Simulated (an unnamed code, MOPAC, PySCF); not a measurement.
Complex: C2H4 (SMILES C=C) (first 6 atoms) with CH2O (SMILES C=O); geometry from B3LYP-D3(BJ)/def2-TZVP.
(charge 0, multiplicity 1):
```csv
atom,x (Å),y (Å),z (Å)
C,-0.6414,-0.4697,0.3149
C,0.2091,0.5451,0.2464
H,-0.3536,-1.4234,0.7403
H,-1.6558,-0.3890,-0.0569
H,-0.0744,1.4980,-0.1843
H,1.2247,0.4600,0.6134
C,-0.1320,0.1889,3.4834
O,0.7603,-0.5253,3.8481
H,0.0251,1.2604,3.2561
H,-1.1677,-0.1790,3.3555
```

Monomers are frozen at their geometry in the pair; levels with a basis set take the counterpoise correction. Rows marked so take none.

Cores are frozen in the correlated methods. CBS: X⁻³ extrapolation of the correlation energy, Hartree–Fock from the larger set. Rows in 3-21G, 6-311+G**, 6-31G*, STO-3G carry no dispersion term and start afresh at each structure (6-31G* with six Cartesian d functions). The state that PM3, PM6 reach isn't checked.

The values were computed with the unnamed code (Gaussian orbitals); MOPAC for PM3, PM6 (differences of heats of formation); PySCF for 3-21G rows, 6-311+G** rows, 6-31G* rows, STO-3G rows, the dispersion terms.

Other levels give for the interaction energy: PBE/def2-TZVPPD -1.12; B3LYP/def2-TZVPPD -0.22; B3LYP-D3(BJ)/def2-TZVPPD -2.07; wB97M-V/def2-TZVPPD -1.82; MP2/CBS(aug-cc-pVDZ, aug-cc-pVTZ) + ΔCCSD(T)/aug-cc-pVDZ -1.72 kcal/mol.

**Question.** What do these common cheap choices give for the same quantity: PM3, PM6, HF/STO-3G (no counterpoise), HF/3-21G (no counterpoise), BP86/6-31G* (no counterpoise), B3LYP/6-31G*, B3LYP/6-311+G** (no counterpoise), M06-2X/6-31G* (no counterpoise)?

**Answer.** PM3 0.48; PM6 -0.90; HF/STO-3G (no counterpoise) 0.49; HF/3-21G (no counterpoise) -0.72; BP86/6-31G* (no counterpoise) -0.77; B3LYP/6-31G* -0.20; B3LYP/6-311+G** (no counterpoise) -0.36; M06-2X/6-31G* (no counterpoise) -2.63 kcal/mol. They span -2.63 to 0.49 kcal/mol.

The unnamed code is a first-principles code.
